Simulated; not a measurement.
Results of LDA (plane waves, PAW) for black phosphorus.

Rigid layers of the crystal as relaxed at this level are moved apart, with the in-plane cell held at 3.31 × 4.10 Å:

| run | layer repeat (Å) | energy against free layers (meV/Å²) | gap on the mesh (eV) |
|---|---|---|---|
| 1 | 5.09 | -29.08 | 0.000 |
| 2 | 5.24 | -28.06 | 0.000 |
| 3 | 5.44 | -24.76 | 0.000 |
| 4 | 5.74 | -18.50 | 0.000 |
| 5 | 6.24 | -9.65 | 0.000 |
| 6 | 7.24 | -1.72 | 0.000 |
| 7 | 9.24 | 0.48 | 0.000 |

The lowest energy of these points lies at a layer repeat of 5.09 Å, the shortest one run. The stress across the layers is only about 0.1 GPa there, so the minimum is close by.

The small positive energy at 9.24 Å is an offset against the free-layer reference, not a repulsion between layers. The zero gaps at wide spacing belong to layers held in the bulk's LDA cell, which is short along the armchair direction. A relaxed single layer of black phosphorus is a semiconductor, and so is the real bulk crystal.

Note: LDA has no dispersion term either, though it tends to give short spacings of layers, chains or molecules.
